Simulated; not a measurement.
Task: a ranking of conformers of C4H5FO, SMILES C/C(F)=C/C=O, with the Python package of the program (0.2.0). Give the script and its output. Use (for the species named): B3LYP, def2-SVP basis, multiplicity 1.

`run_conformers.py`
```python
'''Rank force-field conformers of C4H5FO by single points.'''

import dft as az
from rdkit import Chem
from rdkit.Chem import AllChem


def main() -> None:
    rd = Chem.AddHs(Chem.MolFromSmiles('C/C(F)=C/C=O'))
    ids = list(AllChem.EmbedMultipleConfs(rd, numConfs=20, randomSeed=745, pruneRmsThresh=0.4))
    field = [energy for _, energy in AllChem.MMFFOptimizeMoleculeConfs(rd)]
    distinct = {round(e, 2): i for i, e in zip(ids, field)}
    chosen = sorted(distinct.items())[:5]
    found = []
    for force_field, index in chosen:
        molecule = az.Crystal.molecule()
        for atom, xyz in zip(rd.GetAtoms(), rd.GetConformer(index).GetPositions()):
            molecule = molecule.atom(atom.GetSymbol(), xyz.round(5).tolist())
        setup = (
            molecule.calculation()
            .basis(gaussian='def2-SVP')
            .functional('B3LYP')
            .accuracy('high')
            .scf(lower_state_search='off')
        )
        found.append(setup.run().report['free_energy_ev'])
    print('conformer   MMFF (kcal/mol)   this level (eV)')
    for (force_field, index), e in zip(chosen, found):
        print(f'{index:9d} {force_field - chosen[0][0]:17.2f} {(e - min(found)):17.3f}')


if __name__ == '__main__':
    main()
```

Running `python run_conformers.py` prints:
```text
conformer   MMFF (kcal/mol)   this level (eV)
        0              0.00             0.000
        1              7.37             0.114
```

Notes:
- These settings explore the input space; basis and method may be short of convergence.
- The conformers keep their force-field geometries.
- b3lyp holds the VWN-RPA fit, as in Gaussian; the form of ORCA and Turbomole is b3lyp5.
- Run time: 14 s on 1 thread of Arm Neoverse V2, with other jobs on the host, peak memory 0.48 GiB.
